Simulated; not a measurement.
This script for harmonic frequencies at the relaxed geometry of C3H3ClN2, SMILES Clc1c[nH]cn1 with the Python package of the program (0.2.0) holds a mistake.

`freq_c3h3cln2.py`:
```python
from dataclasses import dataclass

import dft as az
from ase import Atoms
from ase.thermochemistry import IdealGasThermo
import numpy as np


@dataclass(frozen=True)
class Options:
    basis_set: str = "def2-SVP"
    functional: str = "b3lyp"


opts = Options()


def main() -> None:
    geometry_ang = [
        ("Cl", [2.7975, -0.5913, 0.0234]),
        ("C", [1.1165, -0.3515, 0.006]),
        ("C", [0.4604, 0.8579, 0.0316]),
        ("N", [-0.8702, 0.5451, 0.0032]),
        ("C", [-0.9698, -0.8165, -0.0378]),
        ("N", [0.2138, -1.3851, -0.0371]),
        ("H", [0.8168, 1.8768, 0.0664]),
        ("H", [-1.6439, 1.1961, 0.0109]),
        ("H", [-1.9212, -1.3314, -0.0666]),
    ]
    mol = az.Crystal.molecule()
    for symbol, xyz in geometry_ang:
        mol = mol.atom(symbol, xyz)

    calc = mol.basis(gaussian=opts.basis_set).functional(opts.functional)
    symbols = [site.symbol for site in mol.cartesian_sites]
    start = np.array([site.position_ang for site in mol.cartesian_sites], dtype=float)
    report = calc.relax(force_tolerance=0.003, max_steps=30).run().report
    end = np.array(report["positions_ang"])

    print("final positions (A) and the move of each atom")
    for symbol, xyz, old in zip(symbols, end, start):
        print(f"{symbol:2s} {xyz[0]:10.5f} {xyz[1]:10.5f} {xyz[2]:10.5f}   {np.linalg.norm(xyz - old):7.4f}")

    minimum = az.Crystal.molecule()
    for symbol, place in zip(symbols, end):
        minimum = minimum.atom(symbol, place.tolist())
    vibrating = (
        minimum.calculation()
        .basis(gaussian=opts.basis_set)
        .functional(opts.functional)
        .phonons(temperatures=(200, 600, 100))
    )
    vib = vibrating.run().report["vibrations"]
    sums = vib["harmonic_sums"]
    modes = [m["omega_inv_cm"] for m in sums["modes_at_gamma"] if m["rigid_motion"] == "no"]
    print("frequencies (1/cm):", " ".join(f"{w:.0f}" for w in modes))
    print("imaginary modes:", sum(w < 0 for w in modes), " zero-point energy:", round(sums["zero_point_energy_ev"], 4), "eV")
    gas = IdealGasThermo(vib_energies=[w / 8065.544 for w in modes if w > 0], geometry="linear" if len(modes) == 3 * len(symbols) - 5 else "nonlinear",
                         atoms=Atoms(symbols, positions=end), symmetrynumber=1, spin=0.0)
    print(f"H(298 K) - E = {gas.get_enthalpy(298.15, verbose=False):.4f} eV")
    print(f"S(298 K, 1 bar) = {96485.33 * gas.get_entropy(298.15, 1e5, verbose=False):.1f} J/(mol K) with symmetry number 1")


if __name__ == "__main__":
    main()
```

```console
$ python freq_c3h3cln2.py
Traceback (most recent call last):
  File "freq_c3h3cln2.py", line 65, in <module>
    main()
    ~~~~^^
  File "freq_c3h3cln2.py", line 34, in main
    calc = mol.basis(gaussian=opts.basis_set).functional(opts.functional)
           ^^^^^^^^^
AttributeError: 'Crystal' object has no attribute 'basis'
$ echo $?
1
```

Why does it end like this?

The fault: settings are called on the crystal, without .calculation(). The cap on steps that the faulty run carried goes too. Mended:

`freq_c3h3cln2.py`
```python
from dataclasses import dataclass

import dft as az
from ase import Atoms
from ase.thermochemistry import IdealGasThermo
import numpy as np


@dataclass(frozen=True)
class Options:
    basis_set: str = "def2-SVP"
    functional: str = "b3lyp"


opts = Options()


def main() -> None:
    geometry_ang = [
        ("Cl", [2.7975, -0.5913, 0.0234]),
        ("C", [1.1165, -0.3515, 0.006]),
        ("C", [0.4604, 0.8579, 0.0316]),
        ("N", [-0.8702, 0.5451, 0.0032]),
        ("C", [-0.9698, -0.8165, -0.0378]),
        ("N", [0.2138, -1.3851, -0.0371]),
        ("H", [0.8168, 1.8768, 0.0664]),
        ("H", [-1.6439, 1.1961, 0.0109]),
        ("H", [-1.9212, -1.3314, -0.0666]),
    ]
    mol = az.Crystal.molecule()
    for symbol, xyz in geometry_ang:
        mol = mol.atom(symbol, xyz)

    calc = mol.calculation().basis(gaussian=opts.basis_set).functional(opts.functional)
    symbols = [site.symbol for site in mol.cartesian_sites]
    start = np.array([site.position_ang for site in mol.cartesian_sites], dtype=float)
    report = calc.relax(force_tolerance=0.003).run().report
    end = np.array(report["positions_ang"])

    print("final positions (A) and the move of each atom")
    for symbol, xyz, old in zip(symbols, end, start):
        print(f"{symbol:2s} {xyz[0]:10.5f} {xyz[1]:10.5f} {xyz[2]:10.5f}   {np.linalg.norm(xyz - old):7.4f}")

    minimum = az.Crystal.molecule()
    for symbol, place in zip(symbols, end):
        minimum = minimum.atom(symbol, place.tolist())
    vibrating = (
        minimum.calculation()
        .basis(gaussian=opts.basis_set)
        .functional(opts.functional)
        .phonons(temperatures=(200, 600, 100))
    )
    vib = vibrating.run().report["vibrations"]
    sums = vib["harmonic_sums"]
    modes = [m["omega_inv_cm"] for m in sums["modes_at_gamma"] if m["rigid_motion"] == "no"]
    print("frequencies (1/cm):", " ".join(f"{w:.0f}" for w in modes))
    print("imaginary modes:", sum(w < 0 for w in modes), " zero-point energy:", round(sums["zero_point_energy_ev"], 4), "eV")
    gas = IdealGasThermo(vib_energies=[w / 8065.544 for w in modes if w > 0], geometry="linear" if len(modes) == 3 * len(symbols) - 5 else "nonlinear",
                         atoms=Atoms(symbols, positions=end), symmetrynumber=1, spin=0.0)
    print(f"H(298 K) - E = {gas.get_enthalpy(298.15, verbose=False):.4f} eV")
    print(f"S(298 K, 1 bar) = {96485.33 * gas.get_entropy(298.15, 1e5, verbose=False):.1f} J/(mol K) with symmetry number 1")


if __name__ == "__main__":
    main()
```

With that change:

```console
$ python freq_c3h3cln2.py
final positions (A) and the move of each atom
Cl    2.81410   -0.60529    0.02326    0.0217
C     1.10370   -0.35115    0.00582    0.0128
C     0.45978    0.86870    0.03191    0.0108
N    -0.87951    0.54289    0.00301    0.0096
C    -0.96900   -0.81775   -0.03783    0.0015
N     0.21887   -1.38261   -0.03700    0.0057
H     0.82861    1.88912    0.06691    0.0171
H    -1.65246    1.19800    0.01083    0.0088
H    -1.92418   -1.34181   -0.06693    0.0108
frequencies (1/cm): 254 319 484 565 654 694 749 824 944 963 1075 1129 1225 1252 1364 1458 1520 1560 3244 3288 3642
imaginary modes: 0  zero-point energy: 1.6866 eV
H(298 K) - E = 1.8411 eV
S(298 K, 1 bar) = 302.6 J/(mol K) with symmetry number 1
```

Caveats:
- The frequencies are harmonic and unscaled, in a modest basis.
- b3lyp holds the VWN-RPA fit, as in Gaussian; the form of ORCA and Turbomole is b3lyp5.
- The entropy takes a symmetry number of 1; a symmetric molecule's is lower by R ln(sigma).
- Timing: 3.7 min on 1 thread of Arm Neoverse V1, on a shared host, peak memory 0.36 GiB.
